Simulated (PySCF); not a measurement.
Homolysis of single bonds, series acetyl-X. All species are isolated molecules in the gas phase. One relaxed conformer stands for each flexible species; it need not be the lowest. Strings in code marks are SMILES.

The numbers are results of PBE-D3(BJ)/def2-TZVP run with PySCF, not measurements. 

```
species                                              dipole moment (D)  highest occupied spin orbital (eV)
---------------------------------------------------  -----------------  ----------------------------------
whole molecule (`CCC(C)=O` (C–C–C–O torsion 0°))                     –                                   –
radical fragment (`O=[C]O` (O–C–O–H torsion 0°))                     –                               -5.64
radical fragment (`[OH]`)                                         1.73                               -7.15
radical fragment (`O([C]=O)C` (C–O–C–O torsion 0°))                  –                               -5.28
whole molecule (`CC(N)=O`)                                           –                                   –
radical fragment (`[NH2]`)                                  (withheld)                               -7.10
whole molecule (`N#CC(=O)C`)                                      3.47                                   –
radical fragment (`[C](C#N)=O`)                             (withheld)                               -5.83
whole molecule (`CC(SC)=O` (C–S–C–O torsion 0°))                     –                                   –
radical fragment (`C#C[C]=O`)                               (withheld)                               -4.65
whole molecule (`C[C](=O)[GeH3]`)                                 2.32                                   –
radical fragment (`[N+]#[C-]`)                                    1.13                               -9.35
```

Problem. What belongs in the gaps?

Solution. 
- radical fragment (`[NH2]`), dipole moment (D): 1.90
- radical fragment (`[C](C#N)=O`), dipole moment (D): 1.15
- radical fragment (`C#C[C]=O`), dipole moment (D): 1.47
